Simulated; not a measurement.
Compare A (`CC1C=C1F`) with its isomer B (`C=C1CC1F`).

Program: an electronic-structure code. Geometries: PBE0-D4/def2-TZVP. ΔE: electronic, gas phase. CCSD(T)/CBS adds triple-zeta CCSD(T) − MP2 to the extrapolated MP2 energy (def2 sets, frozen cores). Functionals use def2-TZVPP.

A:

Z-matrix (Å, degrees):
```
C
C 1 1.509
H 1 1.094 2 110.9
H 1 1.094 2 111.1 3 119.4
H 1 1.093 2 110.9 3 -120.3
C 2 1.549 1 121.3 3 87.5
C 2 1.461 1 122.8 3 147.6
H 2 1.095 1 113.4 3 -59.6
H 6 1.075 2 144.6 1 -71.1
F 7 1.310 2 143.6 1 73.4
```

B:

```xyz
10

C    -0.0220    1.0186   -1.3483
C     0.0170    0.1860   -0.3322
C     0.7979   -0.4967    0.7069
C    -0.7057   -0.6261    0.6302
F    -1.4577   -0.0137    1.5912
H    -0.9655    1.3065   -1.7992
H     0.8839    1.4499   -1.7610
H     1.1906    0.1218    1.5090
H     1.3996   -1.3684    0.4667
H    -1.1380   -1.5779    0.3367
```

Problem. Which is lower in electronic energy at CCSD(T)/CBS, and by how much? (An estimate is asked.)

Solution. The calculation gave: B, by 65.0 kJ/mol.

Problem. Give E(B) − E(A) in kJ/mol with PBE-D4, HF/def2-TZVPP, ωB97M-V, BLYP-D4, MP2/def2-TZVPP, LDA (SPW92), CCSD/def2-TZVPP. (An estimate is asked.)

Solution. Computed: PBE-D4 -63.5, HF/def2-TZVPP -77.2, ωB97M-V -67.2, BLYP-D4 -68.0, MP2/def2-TZVPP -58.3, LDA (SPW92) -63.7, CCSD/def2-TZVPP -67.0. None reverses the order clearly.

Problem. Does the order hold for the free energy at 298.15 K (harmonic terms from PBE0-D4)? (An estimate is asked.)

Solution. Computed: Yes: G(B) − G(A) = -62.9 kJ/mol.

Largest T1 diagnostic: 0.011.

At CCSD(T), def2-SVP lies +5.8 kJ/mol from the extrapolated value and def2-TZVPP +0.5 kJ/mol. In def2-TZVPP, CCSD(T) changes the Hartree–Fock value by +12.7 kJ/mol (the triples alone add +2.5 kJ/mol) and MP2 changes it by +18.9 kJ/mol.

Wall times of runs on species here (10 atoms): BLYP-D4/def2-TZVPP single point (2 runs), 2.8 to 3.5 s each; PBE-D4/def2-TZVPP single point (2 runs), 3.5 to 4.1 s each; CCSD(T)/def2-SVP single point (2 runs), 6 to 8 s each; wB97M-V/def2-TZVPP single point (2 runs), 14 to 15 s each; PBE0-D4/def2-TZVP relaxation (2 runs), 28 to 51 s each; PBE0-D4/def2-TZVP vibrational analysis (2 runs), 2.9 to 4.7 min each. They ran on 2 threads of Arm Neoverse V1 or Intel Xeon Platinum 8259CL. The hosts were shared with other jobs. The program was a development build.
